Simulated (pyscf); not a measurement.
HO–Sn(OH)(OH)–OH + propene (H₂C=CH–CH₃) → H₃C–CH(CH₃)–O–Sn(OH)(OH)–OH, an addition across a multiple bond or ene-type step (singlet surface; H–O broken, C–O, C–H formed). Optimised with ωB97X-D3(BJ)/def2-SVP in PySCF. Energies in kJ/mol from the separated reactants.

Small-basis levels: PySCF, no dispersion term, spherical d functions. AM1 to PM7: differences of heats of formation from MOPAC. GFN2-xTB: tblite. Cost: rough CPU time at the saddle relative to B3LYP/6-31G*+LANL2DZ, from one job on a shared machine.

```
level                       barrier  reaction energy        cost
-----------------------  ----------  ---------------  ----------
HF/6-31G*+LANL2DZ             266.7            -77.9         0.1
MP2/6-31G*+LANL2DZ            189.9           -103.0         0.2
SVWN5/6-31G*+LANL2DZ           83.3           -163.6           2
BP86/6-31G*+LANL2DZ      (withheld)            -94.3           2
PBE/6-31G*+LANL2DZ            136.5           -107.3           2
B3LYP/LANL2DZ                 163.1            -69.3         0.9
B3LYP/6-311+G**+LANL2DZ       193.3            -48.5           2
B3LYP/def2-SVP                178.6            -78.8           2
GFN2-xTB                      153.9           -128.7           –
AM1                           344.2            -41.1           –
PM6                      (withheld)            -95.1           –
PM7                           209.6            -37.7           –
ωB97M-D3(BJ)/def2-TZVP   (withheld)            -71.8           –
```

Task: Fill in the missing entries.

Result: 
- BP86/6-31G*+LANL2DZ, barrier: 146.4
- PM6, barrier: 153.8
- ωB97M-D3(BJ)/def2-TZVP, barrier: 190.0

Against the last row the barrier runs from -106.7 (SVWN5/6-31G*+LANL2DZ) to +154.2 kJ/mol (AM1). ωB97M-D3(BJ)/def2-TZVP has limits of its own. On the reactant side the descent ends in a complex, 26.4 kJ/mol under the separated species and 213.3 kJ/mol under the saddle at ωB97X-D3(BJ)/def2-TZVP. One saddle was located; it need not be the lowest between these sides. Sn carries the def2 core potential in the def2 rows and that of LANL2DZ in the LANL2DZ rows, without spin-orbit coupling.
